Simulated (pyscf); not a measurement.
# Routes from `[CH4]` + `[CH3][Al][CH3]` [doublet]

Candidate steps break at most two bonds and form at most two. Each was searched with GFN2-xTB (tblite) first. Single points on ωB97X-D3(BJ)/def2-SVP structures (PySCF, gas phase). Energies: ωB97M-D3(BJ)/def2-TZVP, kcal/mol, from the separated reactants, doublet surface; ΔG‡ with ideal gas, 1 atm, RRHO with modes under 100 cm⁻¹ raised to 100, one conformer, R ln 2 for chiral ones without a mode under 150 cm⁻¹.

```csv
products,type,ΔE‡,ΔE,ΔG‡ 298 K,ΔG‡ 900 K,ν‡ (cm⁻¹)
CH₃• + H₃C–AlH–CH₃,hydrogen abstraction,23.6,+22.5,30.0,46.7,1226i
H₃C–Al(CH₃)–CH₃ + H•,substitution at C,47.7,+24.6,52.5,68.5,1778i
```

Row 1: On the product side the descent ends in a bound adduct, 9.1 kcal/mol under the separated species and 8.8 kcal/mol under the saddle at ωB97X-D3(BJ)/def2-TZVP. 

Plain bond fissions and candidates not yet searched are not listed, and one of them may be faster. Each barrier is that of the saddle found; lower ones may exist.
